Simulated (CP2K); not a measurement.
**CH5N (methylamine): a first try and a second**

Aim: energy and gradient of CH5N (methylamine) at PBE0-D2/TZV2PX-MOLOPT-GTH (core potential, admm exchange BECKE88X, admm type ADMMQ, electric field (0.001, 0, 0) a.u., ngrids 4).

The results are computed with CP2K 2026.2.

1 further run of the same task is left out (set aside as unsound or not needed). Runs told in other sessions of the task aren't counted.

## Step 1: The structure to begin with

The species is CH5N (7 atoms), meant as a singlet with charge 0. SMILES: `CN`. The shape is that of a PBE0-D4/def2-TZVP optimisation.

Bond lengths: C1–N2 1.453 Å, C1–H3 1.100 Å, C1–H4 1.092 Å, C1–H5 1.092 Å, N2–H6 1.012 Å, N2–H7 1.012 Å. Angles: C1–N2–H6 110.6°, C1–N2–H7 110.6°, N2–C1–H3 115.4°, N2–C1–H4 109.4°, N2–C1–H5 109.4°, H6–N2–H7 106.7°, H3–C1–H4 107.7°, H3–C1–H5 107.7°, H4–C1–H5 106.9°.

## Step 2: Try one

Contents of run.inp:

```
&GLOBAL
   PROJECT_NAME run
   RUN_TYPE ENERGY_FORCE
   PRINT_LEVEL MEDIUM
&END GLOBAL
&FORCE_EVAL
   METHOD QUICKSTEP
   &DFT
      BASIS_SET_FILE_NAME BASIS_MOLOPT
      BASIS_SET_FILE_NAME BASIS_ADMM_UZH
      POTENTIAL_FILE_NAME GTH_POTENTIALS
      &QS
         METHOD GPW
         EPS_DEFAULT 1.0E-10
      &END QS
      &MGRID
         CUTOFF 350
         REL_CUTOFF 60
         NGRIDS 4
      &END MGRID
      &POISSON
         PERIODIC NONE
         POISSON_SOLVER ANALYTIC
      &END POISSON
      &SCF
         SCF_GUESS ATOMIC
         EPS_SCF 1.0E-07
         MAX_SCF 93
         ADDED_MOS 5
         &DIAGONALIZATION
            ALGORITHM STANDARD
         &END DIAGONALIZATION
         &MIXING
            METHOD DIRECT_P_MIXING
            ALPHA 0.4
         &END MIXING
      &END SCF
      &XC
         &XC_FUNCTIONAL
            &HYB_GGA_XC_PBEH
            &END HYB_GGA_XC_PBEH
         &END XC_FUNCTIONAL
         &HF
            FRACTION 0.25
            &SCREENING
               EPS_SCHWARZ 1.0E-09
            &END SCREENING
            &MEMORY
               MAX_MEMORY 1050
            &END MEMORY
         &END HF
         &VDW_POTENTIAL
            POTENTIAL_TYPE PAIR_POTENTIAL
            &PAIR_POTENTIAL
               TYPE DFTD2
               REFERENCE_FUNCTIONAL PBE0
               R_CUTOFF 15
            &END PAIR_POTENTIAL
         &END VDW_POTENTIAL
      &END XC
      &AUXILIARY_DENSITY_MATRIX_METHOD
         ADMM_TYPE ADMMQ
         EXCH_CORRECTION_FUNC BECKE88X
      &END AUXILIARY_DENSITY_MATRIX_METHOD
      &EXTERNAL_POTENTIAL
         FUNCTION A*(X-B)
         PARAMETERS A B
         VALUES -0.001 5.3
         UNITS hartree*bohr^-1 angstrom
      &END EXTERNAL_POTENTIAL
      &PRINT
         &MOMENTS
            PERIODIC F
            REFERENCE COM
            MAX_MOMENT 1
         &END MOMENTS
         &MO ON
            ENERGIES T
            OCCUPATION_NUMBERS T
            NDIGITS 6
            &EACH
               QS_SCF 0
            &END EACH
            ADD_LAST NUMERIC
         &END MO
         &HIRSHFELD OFF
         &END HIRSHFELD
      &END PRINT
   &END DFT
   &SUBSYS
      &CELL
         ABC 10.6 10.3 10.8
         PERIODIC NONE
      &END CELL
      &COORD
         UNIT bohr
         C     -0.8953522    -0.2615381    -0.5319579
         N      1.5148045     0.7386939     0.3221983
         H     -1.8602464    -1.5238751     0.8078579
         H     -0.6183184    -1.3052338    -2.2912929
         H     -2.1741299     1.3025882    -0.9552566
         H     -1.7961847     1.3025882    -0.9552566
         H      1.2969190     1.7306112     1.9424495
      &END COORD
      &TOPOLOGY
         &CENTER_COORDINATES
         &END CENTER_COORDINATES
      &END TOPOLOGY
      &KIND C
         BASIS_SET ORB TZV2PX-MOLOPT-GTH-q4
         BASIS_SET AUX_FIT admm-dz-q4
         POTENTIAL GTH-PBE-q4
      &END KIND
      &KIND N
         BASIS_SET ORB TZV2PX-MOLOPT-GTH-q5
         BASIS_SET AUX_FIT admm-dz-q5
         POTENTIAL GTH-PBE-q5
      &END KIND
      &KIND H
         BASIS_SET ORB TZV2PX-MOLOPT-GTH-q1
         BASIS_SET AUX_FIT admm-dz-q1
         POTENTIAL GTH-PBE-q1
      &END KIND
   &END SUBSYS
   &PRINT
      &FORCES ON
      &END FORCES
   &END PRINT
&END FORCE_EVAL
```

Run with:

```sh
$ OMP_NUM_THREADS=1 cp2k.psmp -i run.inp -o run.out
```

Standard output:

```text
CP2K| version string:                                       CP2K version 2026.2
[...]
 GLOBAL| Method name                                                        CP2K
[...]
 GLOBAL| Run type                                                   ENERGY_FORCE
[...]
 DFT| Spin restricted Kohn-Sham (RKS) calculation                            RKS
 DFT| Multiplicity                                                             1
[...]
 DFT| Charge                                                                   0
[...]
 FUNCTIONAL| HYB_GGA_XC_PBEH:
[...]
 QS| Method:                                                                 GPW
[...]
 QS| Density cutoff [a.u.]:                                                175.0
[...]
 QS| Relative density cutoff [a.u.]:                                        30.0
[...]
                             - Atoms:                                          7
[...]
                             - Spherical basis functions:                    128
[...]
 *** WARNING in particle_methods.F:720 :: The distance between the atoms 5 ***
 *** and 6 is only 0.200 angstrom and thus smaller than the threshold of   ***
 *** 0.500 angstrom                                                        ***
[...]
 Number of electrons:                                                         14
[...]
     1 P_Mix/Diag. 0.40E+00    2.3     1.50311474       -14.5404286527 -1.45E+01
[...]
    17 DIIS/Diag.  0.68E-07    2.1     0.00000009       -17.1404695383 -1.42E-13
  *** SCF run converged in    17 steps ***
[...]
  Overlap energy of the core charge distribution:               0.48015899045554
  Self energy of the core charge distribution:                -45.23799656085757
  Core Hamiltonian energy:                                     14.69621068849627
  Hartree energy:                                              19.20293769821880
  Exchange-correlation energy:                                 -4.84813618287489
  Hartree-Fock Exchange energy:                                -1.43441817526773
  Dispersion energy:                                           -0.00136590809850
  Total energy:                                               -17.14046953834621
[...]
                     Mulliken Population Analysis
 #  Atom  Element  Kind  Atomic population                           Net charge
       1     C        1          4.196211                             -0.196211
       2     N        2          5.745677                             -0.745677
       3     H        3          0.887543                              0.112457
       4     H        3          0.865224                              0.134776
       5     H        3          0.688931                              0.311069
       6     H        3          0.773172                              0.226828
       7     H        3          0.843242                              0.156758
 # Total charge                             14.000000                 -0.000000
[...]
  Dipole moment [Debye]
    X= -0.5439074E+01 Y= -0.1301473E+00 Z= -0.8543306E+00  Total=      5.5072995
 ENERGY| Total FORCE_EVAL ( QS ) energy [hartree]            -17.140469538346217
 FORCES| Atomic forces [hartree/bohr]
 FORCES|   Atom     x               y               z               |f|
 FORCES|      1  3.84491297E-01  5.21755687E-02 -1.82709978E-01   4.28880850E-01
 FORCES|      2 -1.43699355E-01 -4.55535772E-02 -7.10401431E-03   1.50914214E-01
 FORCES|      3 -4.70597387E-02 -1.57688774E-03  2.78809562E-02   5.47215981E-02
 FORCES|      4 -8.63258793E-02  1.01592670E-02  9.41176990E-02   1.28115219E-01
 FORCES|      5 -6.11743756E+00 -1.28676400E-01 -8.30523131E-02   6.11935435E+00
 FORCES|      6  5.97385453E+00  1.10268754E-01  1.33567142E-01   5.97636489E+00
 FORCES|      7  3.59273709E-02  3.65890202E-03  1.75928203E-02   4.01705224E-02
 FORCES| Sum    -2.49338860E-04  4.55626205E-04  2.92312105E-04
 FORCES| Total atomic force                                       5.95996202E-04
[...]
```

Run time: 40 s. Hardware: 1 thread of Arm Neoverse V2, shared host; peak memory 0.85 GiB.

## Step 3: Reading the log

The run finished; that doesn't make the result usable.

Cause: two atoms lie on top of or far too near each other. 

## Step 4: Try two

Contents of calc.inp:

```
&GLOBAL
 PROJECT calc
 RUN_TYPE ENERGY_FORCE
 PRINT_LEVEL MEDIUM
&END GLOBAL

&FORCE_EVAL
 METHOD QUICKSTEP
 &DFT
  BASIS_SET_FILE_NAME BASIS_MOLOPT
  BASIS_SET_FILE_NAME BASIS_ADMM_UZH
  POTENTIAL_FILE_NAME GTH_POTENTIALS
  ! Quickstep
  &QS
   METHOD GPW
   EPS_DEFAULT 1.0E-10
  &END QS
  &MGRID
   CUTOFF 350
   REL_CUTOFF 60
   NGRIDS 4
  &END MGRID
  &POISSON
   PERIODIC NONE
   POISSON_SOLVER ANALYTIC
  &END POISSON
  &SCF
   SCF_GUESS ATOMIC
   EPS_SCF 1.0E-07
   MAX_SCF 80
   ADDED_MOS 5
   &DIAGONALIZATION
    ALGORITHM STANDARD
   &END DIAGONALIZATION
   &MIXING
    METHOD DIRECT_P_MIXING
    ALPHA 0.4
   &END MIXING
  &END SCF
  &XC
   &XC_FUNCTIONAL
    &HYB_GGA_XC_PBEH
    &END HYB_GGA_XC_PBEH
   &END XC_FUNCTIONAL
   ! exact exchange
   &HF
    FRACTION 0.25
    &SCREENING
     EPS_SCHWARZ 1.0E-09
    &END SCREENING
    &MEMORY
     MAX_MEMORY 1050
    &END MEMORY
   &END HF
   &VDW_POTENTIAL
    POTENTIAL_TYPE PAIR_POTENTIAL
    &PAIR_POTENTIAL
     TYPE DFTD2
     REFERENCE_FUNCTIONAL PBE0
     R_CUTOFF 15
    &END PAIR_POTENTIAL
   &END VDW_POTENTIAL
  &END XC
  &AUXILIARY_DENSITY_MATRIX_METHOD
   ADMM_TYPE ADMMQ
   EXCH_CORRECTION_FUNC BECKE88X
  &END AUXILIARY_DENSITY_MATRIX_METHOD
  &EXTERNAL_POTENTIAL
   FUNCTION A*(X-B)
   PARAMETERS A B
   VALUES -0.001 5.6
   UNITS hartree*bohr^-1 angstrom
  &END EXTERNAL_POTENTIAL
  &PRINT
   &MOMENTS
    PERIODIC F
    REFERENCE COM
    MAX_MOMENT 1
   &END MOMENTS
   &MO ON
    ENERGIES T
    OCCUPATION_NUMBERS T
    NDIGITS 6
    &EACH
     QS_SCF 0
    &END EACH
    ADD_LAST NUMERIC
   &END MO
   &HIRSHFELD OFF
   &END HIRSHFELD
  &END PRINT
 &END DFT
 &SUBSYS
  &CELL
   ABC 11.2 10.3 10.8
   PERIODIC NONE
  &END CELL
  &COORD
   UNIT bohr
   C     -0.8953522    -0.2615381    -0.5319579
   N      1.5148045     0.7386939     0.3221983
   H     -1.8602464    -1.5238751     0.8078579
   H     -0.6183184    -1.3052338    -2.2912929
   H     -2.1741299     1.3025882    -0.9552566
   H      2.7363234    -0.6814352     0.7058127
   H      1.2969190     1.7306112     1.9424495
  &END COORD
  &TOPOLOGY
   &CENTER_COORDINATES
   &END CENTER_COORDINATES
  &END TOPOLOGY
  &KIND C
   BASIS_SET ORB TZV2PX-MOLOPT-GTH-q4
   BASIS_SET AUX_FIT admm-dz-q4
   POTENTIAL GTH-PBE-q4
  &END KIND
  &KIND N
   BASIS_SET ORB TZV2PX-MOLOPT-GTH-q5
   BASIS_SET AUX_FIT admm-dz-q5
   POTENTIAL GTH-PBE-q5
  &END KIND
  &KIND H
   BASIS_SET ORB TZV2PX-MOLOPT-GTH-q1
   BASIS_SET AUX_FIT admm-dz-q1
   POTENTIAL GTH-PBE-q1
  &END KIND
 &END SUBSYS
 &PRINT
  &FORCES ON
  &END FORCES
 &END PRINT
&END FORCE_EVAL
```

Run with:

```sh
$ OMP_NUM_THREADS=1 cp2k.psmp calc.inp > calc.out
```

Standard output:

```text
CP2K| version string:                                       CP2K version 2026.2
[...]
 GLOBAL| Method name                                                        CP2K
[...]
 GLOBAL| Run type                                                   ENERGY_FORCE
[...]
 DFT| Spin restricted Kohn-Sham (RKS) calculation                            RKS
 DFT| Multiplicity                                                             1
[...]
 DFT| Charge                                                                   0
[...]
 FUNCTIONAL| HYB_GGA_XC_PBEH:
[...]
 QS| Method:                                                                 GPW
[...]
 QS| Density cutoff [a.u.]:                                                175.0
[...]
 QS| Relative density cutoff [a.u.]:                                        30.0
[...]
                             - Atoms:                                          7
[...]
                             - Spherical basis functions:                    128
[...]
 Number of electrons:                                                         14
[...]
     1 P_Mix/Diag. 0.40E+00    2.6     5.03380061       -16.3211750491 -1.63E+01
[...]
    17 DIIS/Diag.  0.69E-07    2.4     0.00000007       -18.6178475710 -2.52E-13
  *** SCF run converged in    17 steps ***
[...]
  Overlap energy of the core charge distribution:               0.00000102139257
  Self energy of the core charge distribution:                -45.23799656085757
  Core Hamiltonian energy:                                     14.10444104957069
  Hartree energy:                                              18.62603452834239
  Exchange-correlation energy:                                 -4.71186791483609
  Hartree-Fock Exchange energy:                                -1.39721257360199
  Dispersion energy:                                           -0.00140300285104
  Total energy:                                               -18.61784757100438
[...]
                     Mulliken Population Analysis
 #  Atom  Element  Kind  Atomic population                           Net charge
       1     C        1          4.226586                             -0.226586
       2     N        2          5.443680                             -0.443680
       3     H        3          0.920534                              0.079466
       4     H        3          0.895127                              0.104873
       5     H        3          0.897502                              0.102498
       6     H        3          0.806920                              0.193080
       7     H        3          0.809651                              0.190349
 # Total charge                             14.000000                 -0.000000
[...]
  Dipole moment [Debye]
    X= -0.3962090E+00 Y= -0.7995246E+00 Z=  0.1031196E+01  Total=      1.3636668
 ENERGY| Total FORCE_EVAL ( QS ) energy [hartree]            -18.617847571004361
 FORCES| Atomic forces [hartree/bohr]
 FORCES|   Atom     x               y               z               |f|
 FORCES|      1  1.37413907E-01  1.31868159E-01 -1.03524166E-01   2.16769569E-01
 FORCES|      2 -1.14825338E-01 -8.02604885E-02  2.91921935E-02   1.43104117E-01
 FORCES|      3 -4.97144354E-02 -3.04818553E-02  5.08715542E-03   5.85367213E-02
 FORCES|      4 -4.09201502E-02  1.11154733E-02  5.61369184E-02   7.03517309E-02
 FORCES|      5  5.09074553E-03 -6.84078123E-02  1.57189083E-02   7.03749142E-02
 FORCES|      6  1.56418215E-02  4.42384319E-02  1.23657671E-02   4.85244024E-02
 FORCES|      7  4.71827641E-02 -7.55377039E-03 -1.47786539E-02   5.00168100E-02
 FORCES| Sum    -1.30685130E-04  5.18137092E-04  1.98122977E-04
 FORCES| Total atomic force                                       5.69909961E-04
[...]
```

Run time: 46 s. Hardware: 1 thread of Arm Neoverse V2, shared host; peak memory 0.89 GiB.

## Step 5: Results

At PBE0-D2/TZV2PX-MOLOPT-GTH (core potential, admm exchange BECKE88X, admm type ADMMQ, electric field (0.001, 0, 0) a.u., ngrids 4):

```
                quantity         value
            total energy  -18.61785 Eh
           dipole moment        1.36 D
           HOMO–LUMO gap       8.15 eV
       dispersion energy  -3.68 kJ/mol
largest force on an atom   11.147 eV/Å
```

**Reading.** The first attempt's energy was +40.202 eV off this one. The largest force is 11.15 eV/Å: too large for a shape near rest, so the state, the set-up or the gradient is in doubt.
